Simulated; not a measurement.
Consider the hydrogenolysis of a C–F bond: `CN(C)CF` + H₂ → `CN(C)C` + H–F.

Calculated with an electronic-structure code (gas phase, PBE0-D4/def2-TZVP geometries, no zero-point term in ΔE). CCSD(T)/CBS adds triple-zeta CCSD(T) − MP2 to the extrapolated MP2 energy (def2 sets, frozen cores). This one scheme is used for every species. DFT in def2-TZVPP. One conformer a species, not always the lowest.

`CN(C)CF`:

Z-matrix (Å, degrees):
```
C
N 1 1.446
H 1 1.099 2 113.0
H 1 1.092 2 109.6 3 120.9
H 1 1.093 2 109.5 3 -120.7
C 2 1.446 1 113.3 3 62.2
C 2 1.396 1 115.3 3 -73.6
H 6 1.092 2 109.5 1 58.5
H 6 1.092 2 109.6 1 176.9
H 6 1.099 2 113.0 1 -62.2
F 7 1.414 2 113.6 1 67.5
H 7 1.092 2 110.3 1 -174.0
H 7 1.092 2 110.3 1 -51.0
```

H₂:

```xyz
2

H     0.206    0.258   -0.173
H    -0.206   -0.258    0.173
```

`CN(C)C`:

```xyz
13

C     0.733   -0.201   -1.148
N    -0.329    0.215   -0.265
C     0.138    1.174    0.706
C    -0.960   -0.915    0.370
H     0.341   -0.882   -1.906
H     1.156    0.668   -1.658
H     1.555   -0.718   -0.617
H     0.561    2.044    0.198
H     0.914    0.761    1.377
H    -0.696    1.514    1.324
H    -1.353   -1.597   -0.387
H    -1.795   -0.576    0.989
H    -0.266   -1.486    1.017
```

H–F:

```xyz
2

F    -0.412    0.139    0.149
H     0.412   -0.139   -0.149
```

```csv
level,ΔE (kJ/mol)
PBE-QIDH,-71.6
HF/def2-TZVPP,-67.6
```

Question: What does CCSD(T)/CBS give? (An estimate is asked.)

Answer: The calculation gave: -72.5 kJ/mol. The listed levels differ from it by 0.9, 4.9 kJ/mol.

Largest T1 diagnostic among the species: 0.011.

From BLYP to BHLYP (50 % exact exchange), in def2-TZVPP and without D4, ΔE moves by −11.1 kJ/mol. Leaving LDA and LC-ωPBE aside and taking each functional with its dispersion term where it has one, the values, not all of them listed here, spread over 19.8 kJ/mol, from PBE-QIDH to BLYP-D4. At CCSD(T), def2-SVP lies +14.8 kJ/mol from the extrapolated value and def2-TZVPP +3.2 kJ/mol.

CCSD(T)/CBS has its own doubt, a few kJ/mol and more with outer-core shells, so smaller differences from it don't rank the levels.

Wall times of runs on species here (2 to 13 atoms): BLYP-D4/def2-TZVPP single point (4 runs), 0.1 to 2.2 s each; PBE0-D4/def2-TZVPP single point (4 runs), 0.05 to 2.5 s each; CCSD(T)/def2-SVP single point (4 runs), 0.1 to 6 s each; PBE0-D4/def2-TZVP relaxation (4 runs), 0.15 to 18 s each; CCSD(T)/def2-TZVPP single point (4 runs), 0.1 s to 3 min each; PBE0-D4/def2-TZVP vibrational analysis (4 runs), 0.15 s to 2.4 min each. They ran on 2 to 4 threads of Arm Neoverse V2 or Intel Xeon Platinum 8488C (where recorded). Some hosts were shared with other jobs. The program was a development build.
